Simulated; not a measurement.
Input file for the program: R-CCSD(T)/aug-cc-pVTZ on CH2O (SMILES C=O).

Input:
```yaml
crystal:
  periodic: [false, false, false]
  atoms:
    - {symbol: C, position_ang: [-0.07446907, 0.58478254, 2.86174853]}
    - {symbol: O, position_ang: [0.49219073, -0.42183605, 2.52742536]}
    - {symbol: H, position_ang: [-0.23849556, 0.82416025, 3.92808127]}
    - {symbol: H, position_ang: [-0.45260063, 1.30862222, 2.11824686]}
basis:
  gaussian:
    orbitals: aug-cc-pVTZ
magnetization: {spin_polarized: false}
correlation: {method: ccsd_t, electrons: outside_noble_gas}
scf: {lower_state_search: off}
```

It printed:

```
WARN dft: RAYON_NUM_THREADS=2 ignored (pool sized by the plan → 2); use --threads N
Functional definition: HF
these checks for a lower state are left out or cut short: stability, starts, cluster_reference, orbital_swaps, neighbouring_geometries, increment
integrals: 0.28 GiB planned
805 factors; integrals over basis functions are off by at most 1.1e-3 eV
mean field: 0.23 GiB planned
mean field evaluation 1: about -3097.7488 eV, gradient 3.2e1 eV
mean field evaluation 2: about -3097.7490 eV, gradient 3.2e1 eV
mean field evaluation 4: about -3099.7324 eV, gradient 2.3e0 eV
mean field evaluation 8: about -3099.7590 eV, gradient 1.4e-1 eV
mean field -3099.75905496 eV, -113.9140441775 hartree, gradient 1.2e-6 eV, S^2 0.000000; 0 other end points of the search recorded, 0 dependent functions left out
2 core orbitals not correlated
reference -3099.75905496 eV, -113.9140441775 hartree; 6, 6 occupied and 130, 130 virtual orbitals, 805 factors
second order -10.94355826 eV of doubles, -0.00000000 eV of singles
coupled cluster: 0.74 GiB planned
cycle   1  -10.80736742 eV  change    1.4e-1 eV  update   8.3e-2
cycle   2  -11.11782831 eV  change   -3.1e-1 eV  update   2.7e-2
cycle   3  -11.20426198 eV  change   -8.6e-2 eV  update   1.4e-2
cycle   4  -11.19325808 eV  change    1.1e-2 eV  update   3.5e-3
cycle   5  -11.19357646 eV  change   -3.2e-4 eV  update   1.5e-3
cycle   6  -11.19439998 eV  change   -8.2e-4 eV  update   4.9e-4
cycle   7  -11.19423695 eV  change    1.6e-4 eV  update   1.8e-4
cycle   8  -11.19418417 eV  change    5.3e-5 eV  update   5.6e-5
cycle   9  -11.19419971 eV  change   -1.6e-5 eV  update   2.0e-5
cycle  10  -11.19419931 eV  change    4.0e-7 eV  update   5.5e-6
perturbative correction -0.47259404 eV, -0.0173675107 hartree
Total energy: -3111.42584830 eV, -114.3427909250 hartree
Checks for a lower state left out: stability, starts, cluster_reference, orbital_swaps, neighbouring_geometries, increment
```

The calculation finished and met its thresholds.

Cost: around 14 core-seconds (rough).
